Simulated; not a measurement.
Relaxing protactinium (body-centred tetragonal)

Level of theory: DFT, r2SCAN, plane waves (500 eV) with PAW, scalar-relativistic. (PAW data from PBE, frozen cores regenerated.)

k-point mesh 12×12×11, Fermi-Dirac smearing 0.1 eV, no spin polarisation. The volume is held at 106.0 % of the element's usual volume; shape and atoms relax.

Starting structure:

```
Pa
1.0
    -2.00094    2.00094    1.65072
     2.00094   -2.00094    1.65072
     2.00094    2.00094   -1.65072
Pa
1
Direct
  0.00000 0.00000 0.00000
```

What cell and pressure does it end with?

C2/m (spin ignored) with a = 4.031 Å, c = 3.254 Å (c/a = 0.807), at -6.7 GPa.

How much energy does the relaxation gain?

3.5 meV per atom.

Path of the relaxation (the plane waves are chosen anew near the end, which can shift the energy a little):

```json
{"step": "0", "E − E(final) (meV/atom)": "3.54", "V (Å³/atom)": "26.436", "P (GPa)": "-6.64", "max force (eV/Å)": "0.000"}
{"step": "1", "E − E(final) (meV/atom)": "0.67", "V (Å³/atom)": "26.436", "P (GPa)": "-6.65", "max force (eV/Å)": "0.000"}
{"step": "2", "E − E(final) (meV/atom)": "0.01", "V (Å³/atom)": "26.436", "P (GPa)": "-6.66", "max force (eV/Å)": "0.000"}
{"step": "3", "E − E(final) (meV/atom)": "0.00", "V (Å³/atom)": "26.436", "P (GPa)": "-6.65", "max force (eV/Å)": "0.000"}
{"step": "4", "E − E(final) (meV/atom)": "0.00", "V (Å³/atom)": "26.436", "P (GPa)": "-6.65", "max force (eV/Å)": "0.000"}
```

The k-point mesh keeps fewer symmetry operations than the starting structure has, so the cell can leave it.

Run time: the r2SCAN relaxation behind this took 22 s of wall time on 4 threads (processor not recorded). The program was a development build.
